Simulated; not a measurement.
Rock-salt LiI was calculated with BLYP (plane waves, PAW).

Input file:

Input:
```yaml
crystal:
  lattice:
    - [0.0, 3.0267726875, 3.0267726875]
    - [3.0267726875, 0.0, 3.0267726875]
    - [3.0267726875, 3.0267726875, 0.0]
  atoms:
    - { symbol: Li, position: [0.0, 0.0, 0.0] }
    - { symbol: I, position: [0.5, 0.5, 0.5] }
basis:
  ecutwfc: 520
  ecutrho_ratio: 4
  xc_grid: 2
kpoints:
  mp_grid: { grid: [10, 10, 10] }
hamiltonian:
  xc: blyp
  dispersion: none
  pseudopotentials: { kind: paw }
scf:
  occupations: { method: fermi_dirac, width: 0.01 }
  convergence: { dr2_threshold: 0.0000000002 }
output:
  forces: true
  stress: true
  eigenvalues: true
```

### Question
How many irreducible k-points, plane waves at Γ does the program set up, and what pressure does the run end with?

### Answer
47 irreducible k-points, 1459 plane waves at Γ; P = 1.17 GPa, so the cell is compressed on average and its volume would grow at this level.

Excerpt of the program's output:

```
Crystal: 2 atoms, lattice volume = 55.459 Å³
Basis set: ecut = 520 eV, 1459 PW (Γ), exchange–correlation on 64×64×64 points (8 copies of the dense FFT grid, shifted against one another)
Bands: 14, of which v1, the nominal top of the filled ones, is band 10 counted from 1 (9 counted from 0)
Symmetry: 48 space group operations
Space group: Fm-3m (ITA 225), of the structure as read, at distance tolerance 3.8e-5 Å
k-points: 47 of 1000
Functional: x = b88, c = lyp
SCF iter   1: F=—  HF=-7738.195441 eV  |F-HF|=—  |Δ(HF+E_count)|=         —  Δρ=3.00e-3  dr2=5.83e-3
SCF iter   2: F=—  HF=-7738.193722 eV  |F-HF|=—  |Δ(HF+E_count)|=   1.72e-3  Δρ=1.16e-3  dr2=3.07e-4
  ...
SCF iter   6: F=—  HF=-7738.193533 eV  |F-HF|=—  |Δ(HF+E_count)|=   3.07e-8  Δρ=1.04e-6  dr2=9.94e-10
SCF iter   7: F=-7738.193533 eV  HF=-7738.193533 eV  |F-HF|=0.00e0  |Δ(HF+E_count)|=  1.96e-10  Δρ=6.25e-8  dr2=4.62e-12
SCF 1 converged in 7 iterations: F = -7738.193533 eV  dr2 = 4.62e-12
SCF converged after 7 iterations
Free energy (F): -7738.193533 eV
Internal energy: -7738.193533 eV  (E = F + TS)
E sigma→0 (E₀):  -7738.193533 eV
Fermi energy:    6.422413 eV
--- Forces (eV/Å), atoms counted from 1 ---
  atom   1  Li    -0.00000000     0.00000000    -0.00000000
  atom   2  I      0.00000000     0.00000000     0.00000000
--- Stress (GPa, compression-positive) ---
        1.173969       0.000000       0.000000
        0.000000       1.173969      -0.000000
       -0.000000      -0.000000       1.173969
  P = ⅓ Tr σ = 1.1740 GPa (11.740 kbar)
```

The cell is one volume of an energy–volume scan, off the minimum.

The PAW data were made under PBE.

The program is a first-principles code.
